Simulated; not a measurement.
System: chalcopyrite ZnSiP2. Method: r²SCAN (PAW).

Settings: plane-wave cutoff 600 eV, 10×10×10 k mesh, scalar-relativistic PAW data made under PBE.

Computed at the level's own relaxed cell.

Question: What does this level give for the elastic constant C33, elastic constant C11, elastic constant C13, elastic constant C44, Poisson ratio, elastic constant C12 and elastic constant C66?

Answer: 
* **elastic constant C33**: 148 GPa
* **elastic constant C11**: 149 GPa
* **elastic constant C13**: 67.9 GPa
* **elastic constant C44**: 77.5 GPa
* **Poisson ratio**: 0.236
* **elastic constant C12**: 62.4 GPa
* **elastic constant C66**: 75.2 GPa

Elastic constants are with the ions relaxed.

The computed numbers hold no vibrational or temperature effects.

It cost about 2.6 core-hours (a rough figure) of CPU time.

The program is a code for electronic structure.
